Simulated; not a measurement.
in.yaml

```yaml
crystal:
  periodic: [false, false, false]
  atoms:
    - {symbol: Ge, position_ang: [0.000000, 0.000000, 0.000000]}
    - {symbol: Al, position_ang: [0.000000, 0.000000, 2.466944]}
basis:
  gaussian: {orbitals: def2-SVPD}
magnetization: {spin_polarized: true, initial_magnetization: 3}
correlation: {method: bccd_t, electrons: outside_noble_gas, diis_vectors: 12}
accuracy: high
```

```sh
$ dft run in.yaml --threads 1 --pin off --events-out ev --progress --plain --max-ram 2393MiB
```

Output:

```
1001 factors; integrals over basis functions are off by at most 4.4e-9 eV
mean field evaluation 1: about -63045.7221 eV, gradient 4.9e0 eV
mean field evaluation 2: about -63045.7909 eV, gradient 5.1e0 eV
mean field evaluation 4: about -63046.2230 eV, gradient 1.2e0 eV
mean field evaluation 8: about -63046.2559 eV, gradient 1.0e-1 eV
mean field evaluation 16: about -63046.2570 eV, gradient 2.7e-8 eV
mean field evaluation 32: about -63046.0443 eV, gradient 1.6e0 eV
mean field evaluation 64: about -63044.0988 eV, gradient 7.9e-3 eV
mean field evaluation 96: about -63043.8442 eV, gradient 1.8e-1 eV
mean field evaluation 128: about -63043.8520 eV, gradient 6.3e-2 eV
mean field -63046.25695083 eV, -2316.9072086551 hartree, gradient 3.2e-8 eV, S^2 3.770220; 5 other end points of the search recorded, 0 dependent functions left out
determinant -63046.25695083 eV, -2316.9072086551 hartree, with singles and doubles -63049.64480460 eV, -2317.0317099848 hartree
determinant -63044.09877866 eV, -2316.8278972906 hartree, with singles and doubles -63047.10721457 eV, -2316.9384552714 hartree
19 core orbitals not correlated: weight in the atoms' cores, before any rotation towards them, 1.000 or more for the frozen orbitals, at most 0.000 for the correlated occupied ones
reference -63046.25695083 eV, -2316.9072086551 hartree; 5, 2 occupied and 38, 41 virtual orbitals, 1001 factors
second order -2.62730189 eV of doubles, -0.00000000 eV of singles
cycle   1  -3.35903563 eV  change   -5.8e-2 eV  update   2.0e-2
...
cycle  16  -3.35500845 eV  change   -8.4e-8 eV  update   9.2e-8
cycle  17  -3.35500847 eV  change   -2.3e-8 eV  update   5.7e-8
cycle  18  -3.35500842 eV  change    5.4e-8 eV  update   4.2e-8
cycle  19  -3.35500842 eV  change    4.3e-9 eV  update   3.0e-8
cycle  20  -3.35500850 eV  change   -8.4e-8 eV  update   8.6e-8
cycle  21  -3.35500851 eV  change   -1.3e-8 eV  update   3.3e-8
cycle  22  -3.35500852 eV  change   -5.6e-9 eV  update   1.3e-8
cycle  23  -3.35500852 eV  change   -1.4e-9 eV  update   5.3e-9
cycle  24  -3.35500852 eV  change   -1.3e-9 eV  update   2.4e-9
cycle  25  -3.35500852 eV  change  -9.2e-11 eV  update  8.2e-10
perturbative correction -0.17136589 eV, -0.0062975804 hartree
Total energy: -63049.78332524 eV, -2317.0368005246 hartree
```

Ran on 1 thread of Arm Neoverse V1, shared host: 12 s wall, 0.24 GiB peak host memory.
